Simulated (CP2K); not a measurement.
# SOF2 (thionyl fluoride): PM6

What is the vertical singlet–triplet gap of SOF2 (thionyl fluoride) at PM6? 

The calculation is run with CP2K 2026.2.

5 further runs of the same task are left out: 2 that didn't finish, 3 set aside as unsound or not needed.

**1. Starting point**

SOF2: 4 atoms, total charge 0, spin state singlet. As SMILES, `O=S(F)F`. The coordinates come from a PBE0-D4/def2-TZVP relaxation.

Bond lengths: O1–S2 1.419 Å, S2–F3 1.588 Å, S2–F4 1.588 Å. Angles: O1–S2–F3 106.5°, O1–S2–F4 106.4°, F3–S2–F4 93.0°.

**2. The energy at PM6**

File run.inp:

```
&GLOBAL
 PROJECT_NAME run
 RUN_TYPE ENERGY
 PRINT_LEVEL MEDIUM
&END GLOBAL

&FORCE_EVAL
 METHOD QUICKSTEP
 &DFT
  CHARGE 0
  MULTIPLICITY 1
  &QS
   METHOD PM6
   EPS_DEFAULT 1.0E-10
   &SE
    &COULOMB
     CUTOFF [angstrom] 50
     RC_RANGE [angstrom] 0
    &END COULOMB
    &EXCHANGE
     CUTOFF [angstrom] 50
     RC_RANGE [angstrom] 0
    &END EXCHANGE
   &END SE
  &END QS
  &POISSON
   PERIODIC NONE
   POISSON_SOLVER ANALYTIC
  &END POISSON
  &SCF
   SCF_GUESS ATOMIC
   EPS_SCF 1.0E-06
   MAX_SCF 80
   ADDED_MOS 4
   &DIAGONALIZATION
    ALGORITHM STANDARD
   &END DIAGONALIZATION
   &MIXING
    METHOD DIRECT_P_MIXING
    ALPHA 0.4
   &END MIXING
  &END SCF
  &PRINT
   &MOMENTS
    PERIODIC F
    REFERENCE COM
    MAX_MOMENT 1
   &END MOMENTS
   &MO ON
    ENERGIES T
    OCCUPATION_NUMBERS T
    NDIGITS 6
    &EACH
     QS_SCF 0
    &END EACH
    ADD_LAST NUMERIC
   &END MO
   &HIRSHFELD OFF
   &END HIRSHFELD
  &END PRINT
 &END DFT
 &SUBSYS
  &CELL
   ABC [angstrom] 14.1 13.2 14.3
   PERIODIC NONE
  &END CELL
  &COORD
   O      0.932400     0.066600    -1.017800
   S     -0.151300    -0.426200    -0.245700
   F     -1.124400     0.804200     0.000400
   F      0.343300    -0.444600     1.263100
  &END COORD
  &TOPOLOGY
   &CENTER_COORDINATES
   &END CENTER_COORDINATES
  &END TOPOLOGY
 &END SUBSYS
&END FORCE_EVAL
```

Started as:

```console
$ OMP_NUM_THREADS=1 cp2k.psmp -i run.inp -o run.out
```

Log:

```text
CP2K| version string:                                       CP2K version 2026.2
[...]
 GLOBAL| Method name                                                        CP2K
[...]
 GLOBAL| Run type                                                         ENERGY
[...]
                             - Atoms:                                          4
[...]
                             - Spherical basis functions:                     21
[...]
 Number of electrons:                                                         26
[...]
     1 P_Mix/Diag. 0.40E+00    0.0     1.09307747       -48.5184154623 -4.85E+01
[...]
    20 DIIS/Diag.  0.10E-06    0.0     0.00000026       -51.7347980660 -3.03E-12
  *** SCF run converged in    20 steps ***
  Core-core repulsion energy [eV]:                           1581.86423125486613
  Core Hamiltonian energy [eV]:                             -2370.52658848286455
  Two-electron integral energy [eV]:                        -1238.22618337224549
  Electronic energy [eV]:                                   -2989.63968016898707
  Total energy [eV]:                                        -1407.77544891412094
  Atomic reference energy [eV]:                              1402.28580000149122
  Heat of formation [kcal/mol]:                              -126.59432136007428
[...]
 SE_DIPOLE| Moment [Debye]          1.93774534       2.64448155       0.36370163
 SE_DIPOLE| Derivative [a.u.]       0.00000000       0.00000000       0.00000000
 ENERGY| Total FORCE_EVAL ( QS ) energy [hartree]            -51.734798065954749
[...]
```

Run time: 0.2 s. Hardware: 1 thread of Arm Neoverse V2, shared host.

**3. The triplet**

File molecule.inp:

```
&FORCE_EVAL
 METHOD QS
 &DFT
  MULTIPLICITY 3
  UNRESTRICTED_KOHN_SHAM T
  &QS
   METHOD PM6
   EPS_DEFAULT 1.0E-10
   &SE
    &COULOMB
     CUTOFF [angstrom] 50
     RC_RANGE [angstrom] 0
    &END COULOMB
    &EXCHANGE
     CUTOFF [angstrom] 50
     RC_RANGE [angstrom] 0
    &END EXCHANGE
   &END SE
  &END QS
  &POISSON
   PERIODIC NONE
   POISSON_SOLVER ANALYTIC
  &END POISSON
  # SCF settings
  &SCF
   SCF_GUESS ATOMIC
   EPS_SCF 1.0E-06
   MAX_SCF 80
   ADDED_MOS 4
   &DIAGONALIZATION
    ALGORITHM STANDARD
   &END DIAGONALIZATION
   &MIXING
    METHOD DIRECT_P_MIXING
    ALPHA 0.4
   &END MIXING
  &END SCF
  # extra output
  &PRINT
   &MOMENTS
    PERIODIC F
    REFERENCE COM
    MAX_MOMENT 1
   &END MOMENTS
   &MO ON
    ENERGIES T
    OCCUPATION_NUMBERS T
    NDIGITS 6
    &EACH
     QS_SCF 0
    &END EACH
    ADD_LAST NUMERIC
   &END MO
   &HIRSHFELD OFF
   &END HIRSHFELD
  &END PRINT
 &END DFT
 # structure
 &SUBSYS
  &CELL
   ABC 14.1 13.2 14.3
   PERIODIC NONE
  &END CELL
  &COORD
   O      0.932400     0.066600    -1.017800
   S     -0.151300    -0.426200    -0.245700
   F     -1.124400     0.804200     0.000400
   F      0.343300    -0.444600     1.263100
  &END COORD
  &TOPOLOGY
   &CENTER_COORDINATES
   &END CENTER_COORDINATES
  &END TOPOLOGY
 &END SUBSYS
&END FORCE_EVAL

&GLOBAL
 PROJECT molecule
 RUN_TYPE ENERGY
 PRINT_LEVEL MEDIUM
&END GLOBAL
```

Started as:

```console
$ OMP_NUM_THREADS=1 cp2k.psmp -i molecule.inp > molecule.out 2>&1
```

Log:

```text
CP2K| version string:                                       CP2K version 2026.2
[...]
 GLOBAL| Method name                                                        CP2K
[...]
 GLOBAL| Run type                                                         ENERGY
[...]
                             - Atoms:                                          4
[...]
                             - Spherical basis functions:                     21
[...]
 Number of electrons:                                                         14
[...]
     1 P_Mix/Diag. 0.40E+00    0.0     0.55505482       -48.5184154623 -4.85E+01
[...]
    47 DIIS/Diag.  0.25E-05    0.0     0.00000083       -51.6033141401  6.80E-10
  *** SCF run converged in    47 steps ***
  Core-core repulsion energy [eV]:                           1581.86423125486613
  Core Hamiltonian energy [eV]:                             -2363.62637451237788
  Two-electron integral energy [eV]:                        -1244.87089215607580
  Electronic energy [eV]:                                   -2986.06182059041566
  Total energy [eV]:                                        -1404.19758933554931
  Atomic reference energy [eV]:                              1402.28580000149122
  Heat of formation [kcal/mol]:                               -44.08691287556003
[...]
 SE_DIPOLE| Moment [Debye]          1.78631269       3.57701592       1.46229648
 SE_DIPOLE| Derivative [a.u.]       0.00000000       0.00000000       0.00000000
 ENERGY| Total FORCE_EVAL ( QS ) energy [hartree]            -51.603314140056966
[...]
```

Run time: 0.26 s. Hardware: 1 thread of Arm Neoverse V2, shared host.

**4. Outcome**

Level: PM6.

| quantity | value |
| --- | --- |
| singlet: total energy | -51.73480 Eh |
| singlet: dipole moment | 3.30 D |
| singlet: HOMO energy | -10.25 eV |
| singlet: LUMO energy | -0.07 eV |
| singlet: HOMO–LUMO gap | 10.18 eV |
| singlet: heat of formation | -126.6 kcal/mol |
| triplet: total energy | -51.60331 Eh |
| triplet: dipole moment | 4.26 D |
| triplet: HOMO energy (highest over α and β) | -6.77 eV |
| triplet: LUMO energy (lowest over α and β) | -3.58 eV |
| triplet: heat of formation | -44.1 kcal/mol |
| vertical energy of the triplet above the singlet | 3.578 eV |

**Reading.** At this shape the triplet lies 3.58 eV (83 kcal/mol) above the singlet.
